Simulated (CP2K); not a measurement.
# C3H7F (1-fluoropropane): PBE/DZVP-MOLOPT-SR-GTH (core potential), part 2 of 2

CP2K 2026.2. Earlier steps stand in the parts before.

### 3 The doublet cation, same level

File gas.inp:

```
&GLOBAL
 PROJECT_NAME gas
 RUN_TYPE ENERGY
 PRINT_LEVEL MEDIUM
&END GLOBAL

&FORCE_EVAL
 METHOD QS
 &DFT
  BASIS_SET_FILE_NAME BASIS_MOLOPT
  POTENTIAL_FILE_NAME GTH_POTENTIALS
  CHARGE 1
  MULTIPLICITY 2
  UNRESTRICTED_KOHN_SHAM T
  &QS
   METHOD GPW
   EPS_DEFAULT 1.0E-10
  &END QS
  &MGRID
   CUTOFF 400
   REL_CUTOFF 50
   NGRIDS 4
  &END MGRID
  &POISSON
   PERIODIC NONE
   POISSON_SOLVER MULTIPOLE
  &END POISSON
  &SCF
   SCF_GUESS ATOMIC
   EPS_SCF 1.0E-06
   MAX_SCF 50
   &OT
    MINIMIZER DIIS
    PRECONDITIONER FULL_ALL
   &END OT
   &OUTER_SCF
    EPS_SCF 1.0E-06
    MAX_SCF 8
   &END OUTER_SCF
  &END SCF
  ! functional
  &XC
   &XC_FUNCTIONAL PBE
   &END XC_FUNCTIONAL
  &END XC
  ! extra output
  &PRINT
   &MOMENTS
    PERIODIC F
    REFERENCE COM
    MAX_MOMENT 1
   &END MOMENTS
   &MO_CUBES
    NLUMO 3
    NHOMO -1
    WRITE_CUBE F
   &END MO_CUBES
   &HIRSHFELD OFF
   &END HIRSHFELD
  &END PRINT
 &END DFT
 &SUBSYS
  ! box in angstrom
  &CELL
   ABC 9.9 11.1 10
   PERIODIC NONE
  &END CELL
  &COORD
   SCALED T
   C    0.46143283   0.61423919   0.48064300
   C    0.53833384   0.49799505   0.45572500
   C    0.49153990   0.39537432   0.54284900
   F    0.35758434   0.36786802   0.51599400
   H    0.35360455   0.60183919   0.46254400
   H    0.49701566   0.68623378   0.41513300
   H    0.47387323   0.64453288   0.58397900
   H    0.52890253   0.47079505   0.35091300
   H    0.64639545   0.51098063   0.47465900
   H    0.49808030   0.41880586   0.64908700
   H    0.55080960   0.31376622   0.52487100
  &END COORD
  &KIND C
   BASIS_SET DZVP-MOLOPT-SR-GTH-q4
   POTENTIAL GTH-PBE-q4
  &END KIND
  &KIND F
   BASIS_SET DZVP-MOLOPT-SR-GTH-q7
   POTENTIAL GTH-PBE-q7
  &END KIND
  &KIND H
   BASIS_SET DZVP-MOLOPT-SR-GTH-q1
   POTENTIAL GTH-PBE-q1
  &END KIND
 &END SUBSYS
&END FORCE_EVAL
```

Run with:

```sh
$ OMP_NUM_THREADS=1 cp2k.psmp -i gas.inp -o gas.out
```

The log of the run:

```text
CP2K| version string:                                       CP2K version 2026.2
 CP2K| Input file name                                                   gas.inp

 GLOBAL| Basis set file name                                        BASIS_MOLOPT
 GLOBAL| Potential file name                                      GTH_POTENTIALS
 GLOBAL| Coordinate file name                                      __STD_INPUT__
 GLOBAL| Method name                                                        CP2K
 GLOBAL| Project name                                                        gas
 GLOBAL| Run type                                                         ENERGY
 GLOBAL| FFT library                                                       FFTW3
 GLOBAL| Diagonalization library                                       ScaLAPACK
 GLOBAL| Global print level                                               MEDIUM
 GLOBAL| Total number of message passing processes                             1
 GLOBAL| Number of threads for this process                                    1
 GLOBAL| CPU model name                                                  UNKNOWN

 CELL| Volume [angstrom^3]:                                          1098.900000
 CELL| Vector a [angstrom]:       9.900     0.000     0.000   |a| =     9.900000
 CELL| Vector b [angstrom]:       0.000    11.100     0.000   |b| =    11.100000
 CELL| Vector c [angstrom]:       0.000     0.000    10.000   |c| =    10.000000
 CELL| Angle (b,c), alpha [degree]:                                    90.000000
 CELL| Angle (a,c), beta  [degree]:                                    90.000000
 CELL| Angle (a,b), gamma [degree]:                                    90.000000
 CELL| Numerically orthorhombic:                                             YES
 CELL| Periodicity                                                          NONE

 GENERATE|  Preliminary Number of Bonds generated:                             0
 GENERATE|  Achieved consistency in connectivity generation.

 PW_GRID| Information for grid number                                          1
 PW_GRID| Cutoff [a.u.]                                                     25.8
 PW_GRID| spherical cutoff:                                                   NO
 PW_GRID|   Bounds   1              0      49                Points:          50
 PW_GRID|   Bounds   2              0      49                Points:          50
 PW_GRID|   Bounds   3              0      49                Points:          50
 PW_GRID| Volume element (a.u.^3)  0.5933E-01     Volume (a.u.^3)      7415.7449
 PW_GRID| Grid span                                                    HALFSPACE

 DFT| Spin unrestricted (spin-polarized) Kohn-Sham calculation               UKS
 DFT| Multiplicity                                                             2
 DFT| Number of spin states                                                    2
 DFT| Charge                                                                   1
 DFT| Self-interaction correction (SIC)                                       NO
 DFT| Cutoffs: density                                              1.000000E-10
 DFT|          gradient                                             1.000000E-10
 DFT|          tau                                                  1.000000E-10
 DFT|          cutoff_smoothing_range                               0.000000E+00
 DFT| XC density smoothing                                                  NONE
 DFT| XC derivatives                                                          PW

 FUNCTIONAL| PBE:

 QS| Method:                                                                 GPW
 QS| Density plane wave grid type                        NON-SPHERICAL FULLSPACE
 QS| Number of grid levels:                                                    4
 QS| Density cutoff [a.u.]:                                                200.0
 QS| Multi grid cutoff [a.u.]: 1) grid level                               200.0
 QS|                           2) grid level                                66.7
 QS|                           3) grid level                                22.2
 QS|                           4) grid level                                 7.4
 QS| Grid level progression factor:                                          3.0
 QS| Relative density cutoff [a.u.]:                                        25.0
 QS| Interaction thresholds: eps_pgf_orb:                                1.0E-05
 QS|                         eps_filter_matrix:                          0.0E+00
 QS|                         eps_core_charge:                            1.0E-12
 QS|                         eps_rho_gspace:                             1.0E-10
 QS|                         eps_rho_rspace:                             1.0E-10
 QS|                         eps_gvg_rspace:                             1.0E-05
 QS|                         eps_ppl:                                    1.0E-02
 QS|                         eps_ppnl:                                   1.0E-07

 ATOMIC KIND INFORMATION

  1. Atomic kind: C                                     Number of atoms:       3

     Orbital Basis Set                                     DZVP-MOLOPT-SR-GTH-q4

       Number of orbital shell sets:                                           1
       Number of orbital shells:                                               5
       Number of primitive Cartesian functions:                                5
[... 155 lines left out ...]
  Step     Update method      Time    Convergence         Total energy    Change
[... 3 lines left out ...]
  Decoupling Energy:                                               0.0869467694
[... 3 lines left out ...]
  Decoupling Energy:                                               0.0827258702
[... 3 lines left out ...]
  Decoupling Energy:                                               0.0827047628
[... 3 lines left out ...]
  Decoupling Energy:                                               0.0826385571
[... 3 lines left out ...]
  Decoupling Energy:                                               0.0826507213
[... 3 lines left out ...]
  Decoupling Energy:                                               0.0825686717
[... 3 lines left out ...]
  Decoupling Energy:                                               0.0824528342
[... 3 lines left out ...]
  Decoupling Energy:                                               0.0824035287
[... 3 lines left out ...]
  Decoupling Energy:                                               0.0823946348
[... 3 lines left out ...]
  Decoupling Energy:                                               0.0823627303
[... 3 lines left out ...]
  Decoupling Energy:                                               0.0823603735
[... 3 lines left out ...]
  Decoupling Energy:                                               0.0823592184
[... 3 lines left out ...]
  Decoupling Energy:                                               0.0823588402
[... 3 lines left out ...]
  Decoupling Energy:                                               0.0823595405
[... 3 lines left out ...]
  Decoupling Energy:                                               0.0823588013
[... 3 lines left out ...]
  Decoupling Energy:                                               0.0823582767
[... 3 lines left out ...]
  Decoupling Energy:                                               0.0823553638
[... 3 lines left out ...]
  Decoupling Energy:                                               0.0823516974
[... 3 lines left out ...]
  Decoupling Energy:                                               0.0823490817
[... 3 lines left out ...]
  Decoupling Energy:                                               0.0823462872
[... 3 lines left out ...]
  Decoupling Energy:                                               0.0823456082
[... 3 lines left out ...]
  Decoupling Energy:                                               0.0823448776
[... 3 lines left out ...]
  Decoupling Energy:                                               0.0823457148
[... 3 lines left out ...]
  Decoupling Energy:                                               0.0823432157
[... 3 lines left out ...]
  Decoupling Energy:                                               0.0823443596
[... 12 lines left out ...]
  Hartree energy:                                              47.35141759482050
[... 2 lines left out ...]
  Total energy:                                               -45.06949316171345
[... 14 lines left out ...]
  Step     Update method      Time    Convergence         Total energy    Change
[... 3 lines left out ...]
  Decoupling Energy:                                               0.0823423150
[... 3 lines left out ...]
  Decoupling Energy:                                               0.0823418554
[... 3 lines left out ...]
  Decoupling Energy:                                               0.0823405721
[... 3 lines left out ...]
  Decoupling Energy:                                               0.0823387165
[... 3 lines left out ...]
  Decoupling Energy:                                               0.0823311773
[... 3 lines left out ...]
  Decoupling Energy:                                               0.0823332214
[... 3 lines left out ...]
  Decoupling Energy:                                               0.0823357069
[... 3 lines left out ...]
  Decoupling Energy:                                               0.0823351765
[... 3 lines left out ...]
  Decoupling Energy:                                               0.0823352829
[... 1 line left out ...]
  Decoupling Energy:                                               0.0823354391
    19 OT DIIS     0.15E+00    2.4     0.00000397       -45.0701683621 -8.95E-08
  Decoupling Energy:                                               0.0823354228
    20 OT DIIS     0.15E+00    2.4     0.00000293       -45.0701683668 -4.67E-09
  Decoupling Energy:                                               0.0823354188
    21 OT DIIS     0.15E+00    2.4     0.00000125       -45.0701684031 -3.63E-08
  Decoupling Energy:                                               0.0823354137
    22 OT DIIS     0.15E+00    2.4     0.00000067       -45.0701684055 -2.44E-09

  *** SCF run converged in    22 steps ***

  Electronic density on regular grids:        -25.0000000298       -0.0000000298
  Core density on regular grids:               25.9999999985       -0.0000000015
  Total charge density on r-space grids:        0.9999999686
  Total charge density g-space grids:           0.9999999686

  Overlap energy of the core charge distribution:               0.00000200077230
  Self energy of the core charge distribution:               -114.19077421474421
  Core Hamiltonian energy:                                     33.83657868829452
  Hartree energy:                                              47.34907987514886
  Exchange-correlation energy:                                -12.06505475498921

  Total energy:                                               -45.07016840551774

  outer SCF iter =    2 RMS gradient =   0.67E-06 energy =        -45.0701684055
  outer SCF loop converged in   2 iterations or   72 steps

  Integrated spin density:                                          1.0000000072
  Integrated absolute spin density:                                 1.0446298056
  Ideal and single determinant S**2 :                    0.750000       0.751428

 !-----------------------------------------------------------------------------!
                     Mulliken Population Analysis

 #  Atom  Element  Kind  Atomic population (alpha,beta) Net charge  Spin moment
       1     C        1         2.117805     1.999951    -0.117755     0.117854
       2     C        1         2.088892     1.933238    -0.022130     0.155654
       3     C        1         2.008382     1.875729     0.115889     0.132653
[... 7 lines of this table left out ...]
      11     H        3         0.435761     0.433288     0.130951     0.002473
 # Total charge and spin       13.000000    12.000000     1.000000     1.000000

 !-----------------------------------------------------------------------------!

 ELECTRIC/MAGNETIC MOMENTS
  Reference Point [Bohr]              8.52217219      9.72078646      9.45323274
  Charges
    Electronic=    -25.00000000    Core=    26.00000000    Total=     1.00000000
  Dipoles are based on the traditional operator.
  Dipole moment [Debye]
    X=  0.2640740E+01 Y=  0.1465688E+01 Z=  0.2550669E+00  Total=      3.0309750

  Eigenvalues of the occupied subspace spin            1
 ---------------------------------------------
      -1.38102504     -0.98699560     -0.87999769     -0.79856037
      -0.72451930     -0.70163355     -0.68437480     -0.63580383
      -0.60028389     -0.59393154     -0.55940741     -0.54695705
      -0.54392154
 Fermi Energy [eV] :  -14.800858

  Eigenvalues of the occupied subspace spin            2
 ---------------------------------------------
      -1.36589058     -0.97546675     -0.87050043     -0.78648936
      -0.71152782     -0.69516577     -0.66486964     -0.62652086
      -0.59124104     -0.57136367     -0.54154027     -0.53755611
 Fermi Energy [eV] :  -14.627646

  Using OT eigensolver for additional unoccupied orbitals spin            1
  Lowest Eigenvalues of the unoccupied subspace spin            1
 -----------------------------------------------------
 OT| Eigensolver reached convergence in 279 iterations
      -0.18220798     -0.09698116     -0.08300655

  Using OT eigensolver for additional unoccupied orbitals spin            2
  Lowest Eigenvalues of the unoccupied subspace spin            2
 -----------------------------------------------------
 OT| Eigensolver reached convergence in 193 iterations
      -0.53184906     -0.17575058     -0.08390266

 HOMO - LUMO gap [eV] :    9.842726
 HOMO - LUMO gap [eV] :    0.155297

 ENERGY| Total FORCE_EVAL ( QS ) energy [hartree]            -45.070168405517741

 MEMORY| Estimated peak process memory [MiB]                                1080

 -------------------------------------------------------------------------------
 ----                             MULTIGRID INFO                            ----
 -------------------------------------------------------------------------------
 count for grid        1:          10922          cutoff [a.u.]          200.00
 count for grid        2:           4591          cutoff [a.u.]           66.67
 count for grid        3:           2567          cutoff [a.u.]           22.22
 count for grid        4:            502          cutoff [a.u.]            7.41
 total gridlevel count  :          18582

 -------------------------------------------------------------------------------
 -                                                                             -
 -                                T I M I N G                                  -
 -                                                                             -
 -------------------------------------------------------------------------------
 SUBROUTINE                       CALLS  ASD         SELF TIME        TOTAL TIME
                                MAXIMUM       AVERAGE  MAXIMUM  AVERAGE  MAXIMUM
 CP2K                                 1  1.0    0.079    0.079  168.192  168.192
 qs_energies                          1  2.0    0.000    0.000  167.676  167.676
 scf_env_do_scf                       1  3.0    0.000    0.000  164.916  164.916
 scf_env_do_scf_inner_loop           72  4.0    0.006    0.006  160.878  160.878
 qs_ks_update_qs_env                 74  5.0    0.001    0.001  136.322  136.322
 rebuild_ks_matrix                   72  6.0    0.000    0.000  136.315  136.315
 qs_ks_build_kohn_sham_matrix        72  7.0    0.008    0.008  136.314  136.314
 qs_vxc_create                       72  8.0    0.001    0.001  105.196  105.196
 xc_vxc_pw_create                    72  9.0    1.381    1.381  105.195  105.195
 fft_wrap_pw1pw2                   2387 10.4    0.041    0.041   96.347   96.347
 fft_wrap_pw1pw2_200               1517 11.9    0.480    0.480   92.726   92.726
 fft3d_s                           2388 12.4   60.522   60.522   60.535   60.535
 xc_rho_set_and_dset_create          72 10.0    1.401    1.401   60.094   60.094
 xc_pw_derive                       864 11.0    0.007    0.007   57.767   57.767
 xc_pw_divergence                   144 10.0    0.004    0.004   42.823   42.823
 -------------------------------------------------------------------------------

 -------------------------------------------------------------------------------
```

Run time: 2.8 min. Hardware: 1 thread of Arm Neoverse V1, shared host; peak memory 1.1 GiB.

### 4 Outcome

The summary covers parts 1 to 2.

At PBE/DZVP-MOLOPT-SR-GTH (core potential):

```
                                          quantity         value
                       singlet C3H7F: total energy  -45.47664 Eh
                      singlet C3H7F: dipole moment        1.78 D
                        singlet C3H7F: HOMO energy      -7.54 eV
                        singlet C3H7F: LUMO energy       2.09 eV
                      singlet C3H7F: HOMO–LUMO gap       9.63 eV
                      doublet cation: total energy  -45.07017 Eh
doublet cation: HOMO energy (highest over α and β)     -14.63 eV
 doublet cation: LUMO energy (lowest over α and β)     -14.47 eV
                              doublet cation: ⟨S²⟩         0.751
vertical ionisation energy (to the doublet cation)     11.061 eV
```

Removing an electron at fixed nuclei costs 11.06 eV (255 kcal/mol). −ε(HOMO) before ionisation, 7.54 eV, is 3.52 eV below this ionisation energy.
